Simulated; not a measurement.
We consider chalcopyrite CdSnP2, described by LDA (plane waves, PAW).

Numerical settings: plane-wave cutoff 520 eV, 8×8×8 k mesh, Fermi–Dirac smearing 0.01 eV, scalar-relativistic PAW data made under PBE.

Energies at three volumes about the minimum:

```csv
V (Å³/atom),E − E_lowest (meV/atom)
23.885,2.20
24.373,0.00
24.860,2.05
```

Problem. Fit a parabola by hand: where is the minimum, and what is the bulk modulus?

Solution. Slopes: (0.00 − 2.20)/(24.373 − 23.885) = -4.508 and (2.05 − 0.00)/(24.860 − 24.373) = 4.209 meV/Å³. Curvature E″ = 2 × (4.209 − (-4.508))/(24.860 − 23.885) = 17.881 meV/Å⁶. From the middle of the first interval, the slope vanishes at V0 = 24.1290 − (-4.508)/17.881 = 24.381 Å³/atom. B = V0 E″ = 24.381 × 17.881 meV/Å³ × 0.1602 GPa per meV/Å³ = 69.8 GPa. The full Birch–Murnaghan fit to all volumes gives V0 = 24.372 Å³/atom and B0 = 69.8 GPa.

Shape and atoms are relaxed at each volume.

Note: the relaxation could not lower the start's symmetry, so the cell can be a saddle point above a distorted one; the bulk modulus comes from volumes at which shape and atoms were relaxed.
